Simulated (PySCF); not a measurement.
Method: M06-2X/def2-TZVP // B3LYP-D3(BJ)/def2-TZVP in PySCF. All species are isolated molecules in the gas phase. One relaxed conformer stands for a flexible species; it need not be the lowest. Delta-SCF ions had no search for a lower state. Excitations are Tamm–Dancoff values on a coarser integration grid. The basis has no diffuse functions, so Rydberg states are missing or too high.

Reference species (SMILES): `O=CB(O)O` (neutral, multiplicity 1).

```yaml
T1 excitation (TDA): 2.52 eV
vertical ionisation energy (Delta-SCF): 10.28 eV
```

Changed species: `C(O)=O` (O–C–O–H torsion 0°) (X = hydroxy; the reference has X = borono).

Question: What does the change do to the T1 excitation (TDA) and vertical ionisation energy (Delta-SCF)?

Answer: the T1 excitation (TDA) rises by 2.77 eV, to 5.29 eV; the vertical ionisation energy (Delta-SCF) rises by 1.31 eV, to 11.59 eV.
